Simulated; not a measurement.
# BSiH2 (doublet): the correlation ladder at scale of all distances = 1.127, cc-pVDZ

How much of the correlation energy of BSiH2 (doublet) does each wave-function method recover here?

Method: cc-pVDZ, core rule «outside noble gas», up to 6 orbitals frozen; program: unnamed code, Gaussian basis.

The runs, in order: UHF; CCSD(T) on ROHF; CCSD(T) on UHF; BCCD(T) on ROHF; CISD; CCSDT(Q) on ROHF; CCSDT(Q) on UHF; CASSCF and MRCISD+Q, 3 electrons in 3 orbitals; CASSCF and NEVPT2, 3 electrons in 3 orbitals; CASSCF and MRCISD+Q, 9 electrons in 10 orbitals; CASSCF and NEVPT2, 9 electrons in 10 orbitals.

14 further runs of the same task are left out: 1 for a mislabelled method, 9 that didn't finish, 4 set aside as unsound or not needed.

## 1. The system

The geometry derives from a PBE0/def2-TZVP stationary point (not a proven minimum). All distances are scaled together.

4 atoms, charge 0, spin multiplicity 2.

Atoms are counted from 1 here; the program's logs count them from 0.

Bond lengths: Si1–B2 2.202 Å, Si1–H3 1.691 Å, Si1–H4 1.691 Å. Angles: B2–Si1–H3 102.8°, B2–Si1–H4 102.8°, H3–Si1–H4 107.0°.

Coordinates:

```xyz
4
charge 0, multiplicity 2
Si   -0.0958    0.0000    0.5571
B     0.0997    0.0000   -1.6362
H     0.7999   -1.3601    1.0140
H     0.7999    1.3601    1.0140
```

## 2. UHF

Input file in.yaml:

```yaml
crystal:
  periodic: [false, false, false]
  atoms:
    - {symbol: Si, position_ang: [-0.095796, 0.000001, 0.557062]}
    - {symbol: B, position_ang: [0.099709, -0.000001, -1.636242]}
    - {symbol: H, position_ang: [0.799915, -1.360106, 1.013968]}
    - {symbol: H, position_ang: [0.799916, 1.360107, 1.013966]}
basis:
  gaussian: {orbitals: cc-pVDZ}
magnetization: {spin_polarized: true, initial_magnetization: 1}
hamiltonian: {xc: hf}
output: {orbitals: {seedname: orbitals}}
```

Started as:

```bash
dft run in.yaml --threads 1 --pin off --events-out ev --progress --plain --max-ram 2393MiB
```

Further steps of the session: CCSD(T) on ROHF; CCSD(T) on UHF; BCCD(T) on ROHF; CISD; CCSDT(Q) on ROHF; CCSDT(Q) on UHF; CASSCF and MRCISD+Q, 3 electrons in 3 orbitals; CASSCF and NEVPT2, 3 electrons in 3 orbitals; CASSCF and MRCISD+Q, 9 electrons in 10 orbitals; CASSCF and NEVPT2, 9 electrons in 10 orbitals.

**Question.** What will the summary of the whole plan be? Wanted: RCCSDT(Q) below the RHF energy; RMP2 from RCCSDT(Q); UMP2 from RCCSDT(Q); RCCSD from RCCSDT(Q); RCCSD(T) from RCCSDT(Q); UCCSD(T) from RCCSDT(Q); UCCSDT(Q) from RCCSDT(Q); NEVPT2 pair from RCCSDT(Q); MRCISD+Q pair from RCCSDT(Q).

The runs gave:

| quantity | value |
| --- | --- |
| RCCSDT(Q) below the RHF energy | -5.7088 eV |
| RMP2 from RCCSDT(Q) | +1590.2 meV |
| UMP2 from RCCSDT(Q) | +1708.9 meV |
| RCCSD from RCCSDT(Q) | +336.7 meV |
| RCCSD(T) from RCCSDT(Q) | +76.5 meV |
| UCCSD(T) from RCCSDT(Q) | +108.6 meV |
| UCCSDT(Q) from RCCSDT(Q) | -3.1 meV |
| NEVPT2 pair from RCCSDT(Q) | +1396.3 meV |
| MRCISD+Q pair from RCCSDT(Q) | +119.7 meV |
| NEVPT2 valence from RCCSDT(Q) | +793.0 meV |
| levels within 1 kcal/mol (43 meV) | RCCSDT, UCCSDT, UCCSDT(Q), MRCISD+Q valence |
| T1 diagnostic | 0.059 |
| effectively unpaired electrons | 1.22 |

**Reading.** RCCSD(T) misses by +76.5 meV, 1.3 % of the correlation energy. CCSD(T) misses by +76.5 meV on the restricted determinant and by +108.6 meV on the unrestricted one; the two need not hold the same state or core. The occupations show some static correlation. Of the multireference levels listed MRCISD+Q valence comes nearest in total energy (+18.2 meV), which doesn't show that its space is the better one. Coupled cluster took another determinant than the lowest Hartree-Fock one. These misses are within one basis, not against nature; the frozen cores of restricted and unrestricted runs differ, which can shift their rows.

Cost: 11 timed runs behind this (inputs of 4 atoms) took 1.5 to 25 s of wall time each (median 6 s), on one thread of Intel Xeon 6975P-C. Among them: BCCD(T)/cc-pVDZ, 5.5 s; CCSD(T)/cc-pVDZ (2 runs), 6 to 9 s each; CCSDT(Q)/cc-pVDZ (2 runs), 23 to 25 s each. This isn't a like-for-like benchmark. The hosts were shared, and the program was a development build.
